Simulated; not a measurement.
Molecular dynamics of H₆N₂

The input (input.yaml):

```yaml
crystal:
  periodic: [false, false, false]
  atoms:
    - { symbol: "N", position_ang: [-0.274435, 0.211862, -1.73201] }
    - { symbol: H, position_ang: [0.408073, 0.896808, -2.06787] }
    - { symbol: H, position_ang: [-0.036669, 0.060275, -0.74247] }
    - { symbol: H, position_ang: [-0.015898, -0.657959, -2.206051] }
    - { symbol: "N", position_ang: [0.063537, -0.130344, 1.403975] }
    - { symbol: H, position_ang: [-0.43533, -0.979311, 1.676887] }
    - { symbol: H, position_ang: [0.85571, -0.046566, 2.043724] }
    - { symbol: H, position_ang: [-0.564889, 0.645135, 1.623815] }
magnetization:
  spin_polarized: true
basis:
  gaussian: { orbitals: def2-SVP }
hamiltonian:
  xc: b3lyp
  dispersion: d4
md:
  timestep: 1.0
  n_steps: 150
  ensemble: nvt_langevin
  temperature: 1500.0
  initial_velocities: maxwell_boltzmann
  seed: 778580
  friction: 0.01
```

Command:

```bash
$ dft run input.yaml --threads 1 --pin off --max-ram 2048MiB --backend cpu --events-out ev --progress --plain --runs-dir out
```

It starts from a relaxed structure.

Output, in part (step lines, the closing report, with atoms numbered from 0):

```
md step     0: t =     0.00 fs  T =  1312.5 K  F+E_penalty+E_count = -3075.68536479 eV  E_kin = 1.357230 eV  (22 SCF iters)
[... lines left out ...]
Total energy: -3074.86051899 eV, -112.9990398577 hartree
Atom 0 at     0.480324    -0.370221    -2.404676 Å, force    -1.154786    -0.013830     1.838051 eV/Å
Atom 1 at    -0.256131    -1.051353    -2.113245 Å, force     0.714557     0.306268    -0.323738 eV/Å
Atom 2 at    -0.079096     0.443207    -2.624125 Å, force    -0.360796     0.836103     0.353408 eV/Å
Atom 3 at     0.726879    -0.610805    -3.323763 Å, force     0.791426    -1.131803    -1.848006 eV/Å
Atom 4 at    -0.157463    -0.869879     2.718445 Å, force     5.069697    -0.923267     2.883925 eV/Å
Atom 5 at     0.782777    -0.247068     3.021133 Å, force    -3.084535    -1.844638    -0.787456 eV/Å
Atom 6 at     0.377487    -1.726221     2.342934 Å, force    -0.986836     1.101555     0.752896 eV/Å
Atom 7 at    -0.370714    -0.440856     1.883306 Å, force    -0.988727     1.669611    -2.869079 eV/Å
Dipole moment:    -0.002343     0.012419    -0.546892 e Å
```

The steps, from the saved trajectory:

```tsv
time (fs)	T (K)	potential energy less start (eV)
0.0	1312	0.000
5.0	890	0.320
10.0	1101	0.229
15.0	817	0.461
20.0	892	0.515
25.0	617	0.674
30.0	565	0.724
35.0	474	0.688
40.0	750	0.570
45.0	822	0.728
50.0	1012	0.818
55.0	1008	0.750
60.0	1145	0.657
65.0	1272	0.499
70.0	1060	0.560
75.0	1476	0.346
80.0	1172	0.725
85.0	1251	0.530
90.0	1131	0.768
95.0	1197	0.896
100.0	1119	0.849
105.0	1158	0.967
110.0	1406	0.899
115.0	1199	0.972
120.0	1217	0.956
125.0	1644	0.871
130.0	1482	0.801
135.0	1732	0.628
140.0	1572	0.796
145.0	1505	0.601
150.0	1467	0.825
```

The run went to its last step. The mean temperature of the second half is 13 % below the set value. A run of 0.15 ps of so small a system gives no equilibrium averages.

The same pairs are bonded in the first frame and the last. Pairs count as bonded within 1.25 times the sum of covalent radii (0.12 Å more for H–H).

Last frame:

```xyz
8
Properties=species:S:1:pos:R:3
N 0.480 -0.370 -2.405
H -0.256 -1.051 -2.113
H -0.079 0.443 -2.624
H 0.727 -0.611 -3.324
N -0.158 -0.870 2.718
H 0.783 -0.247 3.021
H 0.378 -1.726 2.343
H -0.371 -0.441 1.883
```

The run took 9 min on 1 CPU thread of a shared host.
